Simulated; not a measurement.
in.yaml

```yaml
crystal:
  periodic: [false, false, false]
  atoms:
    - {symbol: Al, position_ang: [0.000000, -0.104549, 0.891118]}
    - {symbol: Al, position_ang: [0.000000, 0.104549, -0.891118]}
    - {symbol: H, position_ang: [0.000000, 0.779087, 1.554577]}
    - {symbol: H, position_ang: [0.000000, -0.779087, -1.554577]}
basis:
  gaussian: {orbitals: 6-31G, fitting: {mean_field: def2-universal-jkfit}}
correlation: {method: fic_mrcisd_q_relaxed, electrons: valence, active_space: {window: {electrons: 6, orbitals: 3}}}
accuracy: high
```

```sh
$ dft run in.yaml --threads 1 --pin off --events-out ev --progress --plain --max-ram 2393MiB
```

(1) What does the program do with this input?

## Answers

(1) Converged. The input was made wrong on purpose (coordinates in the wrong unit), so the run isn't a sound calculation of what was asked.
```
292 factors; integrals over basis functions are off by at most 2.2e-2 eV
mean field evaluation 1: about -13180.8725 eV, gradient 7.7e0 eV
mean field evaluation 2: about -13181.2001 eV, gradient 1.9e0 eV
mean field evaluation 4: about -13181.2267 eV, gradient 1.1e-1 eV
mean field evaluation 8: about -13181.1321 eV, gradient 9.6e-1 eV
mean field -13181.22692635 eV, -484.4011549867 hartree, gradient 9.8e-9 eV, S^2 0.000000; 2 other end points of the search recorded, 0 dependent functions left out; unrestricted orbitals would lower it
reference -13181.22692635 eV, -484.4011549867 hartree; 14, 14 occupied and 16, 16 virtual orbitals, 292 factors
state -13181.22692635 eV, -484.4011549867 hartree
contracted CI cycle   1: correlation 0.00000000 eV, 0.0000000000 hartree, residual 9.15e0 eV
contracted CI cycle   2: correlation -2.22629675 eV, -0.0818148964 hartree, residual 1.66e0 eV
contracted CI cycle   3: correlation -2.35365986 eV, -0.0864954046 hartree, residual 7.00e-1 eV
contracted CI cycle   4: correlation -2.37262173 eV, -0.0871922403 hartree, residual 2.82e-1 eV
contracted CI cycle   5: correlation -2.37564596 eV, -0.0873033789 hartree, residual 1.23e-1 eV
contracted CI cycle   6: correlation -2.37625975 eV, -0.0873259352 hartree, residual 6.66e-2 eV
contracted CI cycle   7: correlation -2.37650186 eV, -0.0873348323 hartree, residual 5.17e-2 eV
contracted CI cycle   8: correlation -2.37663360 eV, -0.0873396737 hartree, residual 2.88e-2 eV
contracted CI cycle   9: correlation -2.37666246 eV, -0.0873407344 hartree, residual 1.17e-2 eV
contracted CI cycle  10: correlation -2.37666710 eV, -0.0873409049 hartree, residual 3.91e-3 eV
contracted CI cycle  11: correlation -2.37666767 eV, -0.0873409260 hartree, residual 1.54e-3 eV
contracted CI cycle  12: correlation -2.37666777 eV, -0.0873409295 hartree, residual 6.97e-4 eV
contracted CI cycle  13: correlation -2.37666779 eV, -0.0873409302 hartree, residual 2.84e-4 eV
contracted CI cycle  14: correlation -2.37666779 eV, -0.0873409303 hartree, residual 9.63e-5 eV
contracted CI cycle  15: correlation -2.37666779 eV, -0.0873409303 hartree, residual 3.19e-5 eV
contracted CI cycle  16: correlation -2.37666779 eV, -0.0873409303 hartree, residual 1.11e-5 eV
contracted CI cycle  17: correlation -2.37666779 eV, -0.0873409303 hartree, residual 3.57e-6 eV
state -13181.22692635 eV, -484.4011549867 hartree; corrected -13183.86032549 eV, -484.4979306204 hartree
WARN: 3 active orbitals are nearly empty or full. The corrections depend on them more than the energy does, and are more stable in an active space without them
Total energy: -13183.86032549 eV, -484.4979306204 hartree
```

Time and hardware: the run behind this (4 atoms in its input) took 0.66 s on one thread of Arm Neoverse V1. The host was shared, and the program was a development build.
